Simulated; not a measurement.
in.yaml

```yaml
crystal:
  periodic: [false, false, false]
  atoms:
    - {symbol: Zr, position_ang: [0.000000, 0.000000, 0.000000]}
    - {symbol: C, position_ang: [0.000000, 0.000000, 1.929800]}
basis:
  gaussian: {orbitals: def2-SVP}
magnetization: {spin_polarized: false, initial_magnetization: 4}
correlation: {method: ccsdt_q, electrons: outside_noble_gas}
```

```sh
$ dft run in.yaml --threads 1 --pin off --events-out ev --progress --plain --max-ram 2393MiB
```

(1) Roughly how long does this take on 1 thread of Arm Neoverse V1, shared host, and how much host memory?

```
810 factors; integrals over basis functions are off by at most 2.0e-7 eV
mean field evaluation 1: about -2287.3684 eV, gradient 2.1e1 eV
mean field evaluation 2: about -2287.3744 eV, gradient 2.1e1 eV
mean field evaluation 4: about -2289.3213 eV, gradient 3.1e0 eV
mean field evaluation 8: about -2289.4517 eV, gradient 1.8e-1 eV
mean field evaluation 16: about -2289.4524 eV, gradient 3.1e-1 eV
mean field evaluation 32: about -2289.4555 eV, gradient 1.8e-7 eV
mean field evaluation 64: about -2289.4553 eV, gradient 3.6e-3 eV
mean field evaluation 96: about -2289.1634 eV, gradient 1.6e-1 eV
mean field evaluation 128: about -2288.9476 eV, gradient 1.9e0 eV
mean field evaluation 160: about -2289.2854 eV, gradient 1.4e0 eV
...
mean field -2289.45545344 eV, -84.1359360654 hartree, gradient 2.0e-9 eV, S^2 6.000000; 36 other end points of the search recorded, 0 dependent functions left out
...
determinant -2289.45545344 eV, -84.1359360654 hartree, with singles and doubles -2294.04195664 eV, -84.3044869491 hartree
determinant -2289.45217679 eV, -84.1358156506 hartree, with singles and doubles -2294.03714075 eV, -84.3043099685 hartree
determinant -2289.16197819 eV, -84.1251510488 hartree, with singles and doubles -2293.72289456 eV, -84.2927616340 hartree
determinant -2289.02112403 eV, -84.1199747539 hartree, with singles and doubles -2293.00579986 eV, -84.2664088897 hartree
determinant -2288.51845629 eV, -84.1015020552 hartree, with singles and doubles -2293.05634210 eV, -84.2682662826 hartree
determinant -2288.11154623 eV, -84.0865483863 hartree, with singles and doubles -2292.67172728 eV, -84.2541319487 hartree
determinant -2287.97956134 eV, -84.0816980310 hartree, with singles and doubles -2292.10650913 eV, -84.2333605650 hartree
determinant -2287.87431742 eV, -84.0778303882 hartree, with singles and doubles -2291.59907534 eV, -84.2147127171 hartree
determinant -2287.84581769 eV, -84.0767830427 hartree, with singles and doubles -2292.26759613 eV, -84.2392804031 hartree
determinant -2287.81042172 eV, -84.0754822645 hartree, with singles and doubles -2292.45797248 eV, -84.2462766049 hartree
determinant -2287.76700146 eV, -84.0738865997 hartree, with singles and doubles -2292.33293521 eV, -84.2416815700 hartree
determinant -2287.71416704 eV, -84.0719449705 hartree, with singles and doubles -2292.21309344 eV, -84.2372774659 hartree
determinant -2287.63912957 eV, -84.0691873943 hartree, with singles and doubles -2292.28171207 eV, -84.2397991542 hartree
determinant -2287.47277428 eV, -84.0630739500 hartree, with singles and doubles -2291.97694359 eV, -84.2285991192 hartree
determinant -2287.46063265 eV, -84.0626277535 hartree, with singles and doubles -2291.98685888 eV, -84.2289634993 hartree
determinant -2287.30394595 eV, -84.0568696234 hartree, with singles and doubles -2291.71832995 eV, -84.2190952432 hartree
determinant -2287.12078024 eV, -84.0501384077 hartree, with singles and doubles -2291.62538657 eV, -84.2156796368 hartree
determinant -2287.11721660 eV, -84.0500074465 hartree, with singles and doubles -2291.63691053 eV, -84.2161031346 hartree
determinant -2286.58238869 eV, -84.0303528830 hartree, with singles and doubles -2290.57910065 eV, -84.1772293386 hartree
determinant -2289.45545344 eV, -84.1359360654 hartree, with singles and doubles -2294.04503599 eV, -84.3046001130 hartree
determinant -2289.45217679 eV, -84.1358156506 hartree, with singles and doubles -2294.04022673 eV, -84.3044233759 hartree
determinant -2289.16197819 eV, -84.1251510488 hartree, with singles and doubles -2293.72880035 eV, -84.2929786678 hartree
...
5 core orbitals not correlated: weight in the atoms' cores, before any rotation towards them, 0.989 or more for the frozen orbitals, at most 0.008 for the correlated occupied ones
reference -2289.45545344 eV, -84.1359360654 hartree; 6, 2 occupied and 34, 38 virtual orbitals, 810 factors
second order -4.10124061 eV of doubles, -0.06147363 eV of singles
...
cycle  39  -4.92387889 eV  change   -5.1e-6 eV  update   9.2e-6
cycle  40  -4.92387975 eV  change   -8.6e-7 eV  update   7.8e-6
cycle  41  -4.92388303 eV  change   -3.3e-6 eV  update   6.2e-6
cycle  42  -4.92388391 eV  change   -8.8e-7 eV  update   4.8e-6
cycle  43  -4.92388453 eV  change   -6.2e-7 eV  update   3.7e-6
cycle  44  -4.92388732 eV  change   -2.8e-6 eV  update   2.9e-6
cycle  45  -4.92388744 eV  change   -1.2e-7 eV  update   2.2e-6
cycle  46  -4.92388850 eV  change   -1.1e-6 eV  update   1.6e-6
cycle  47  -4.92388811 eV  change    4.0e-7 eV  update   1.2e-6
cycle  48  -4.92388806 eV  change    4.4e-8 eV  update   9.5e-7
perturbative correction -0.01581825 eV, -0.0005813100 hartree
Total energy: -2294.39515976 eV, -84.3174669242 hartree
```

Answers

(1) 43 s wall and 0.29 GiB.
